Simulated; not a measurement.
Input file:

```yaml
crystal:
  periodic: [false, false, false]
  atoms:
    - {symbol: O, position_ang: [0.000000, 0.000000, 0.000000]}
    - {symbol: P, position_ang: [0.000000, 0.000000, 1.876000]}
basis:
  gaussian: {orbitals: def2-mTZVP}
magnetization: {spin_polarized: false, initial_magnetization: 3}
correlation: {active_space: {window: {electrons: 5, orbitals: 5}}}
accuracy: high
```

```sh
$ dft run in.yaml --threads 1 --pin off --events-out ev --progress --plain --max-ram 2393MiB
```

The program prints:

```
732 factors; integrals over basis functions are off by at most 3.9e-9 eV
mean field evaluation 1: about -11302.2888 eV, gradient 2.6e1 eV
mean field evaluation 2: about -11302.2925 eV, gradient 2.6e1 eV
mean field evaluation 4: about -11305.0951 eV, gradient 3.8e0 eV
mean field evaluation 8: about -11305.3192 eV, gradient 2.3e-1 eV
mean field evaluation 16: about -11305.3204 eV, gradient 6.9e-4 eV
mean field evaluation 32: about -11305.4727 eV, gradient 1.2e0 eV
mean field evaluation 64: about -11307.1206 eV, gradient 7.8e-4 eV
mean field evaluation 96: about -11307.1206 eV, gradient 3.3e-4 eV
mean field evaluation 128: about -11306.9772 eV, gradient 2.0e0 eV
mean field evaluation 160: about -11305.3204 eV, gradient 1.4e-2 eV
mean field -11307.12055379 eV, -415.5290161103 hartree, gradient 1.5e-8 eV, S^2 3.750000; 11 other end points of the search recorded, 0 dependent functions left out
reference -11307.12055379 eV, -415.5290161103 hartree; 13, 10 occupied and 33, 36 virtual orbitals, 732 factors
state -11307.89052030 eV, -415.5573118575 hartree
Total energy: -11307.89052030 eV, -415.5573118575 hartree
```

Natural occupations: 1.9475 1.0024 1.0000 0.9976 0.0525.

Ran on 1 thread of Arm Neoverse V1, shared host: 3.2 s wall, 0.09 GiB peak host memory.
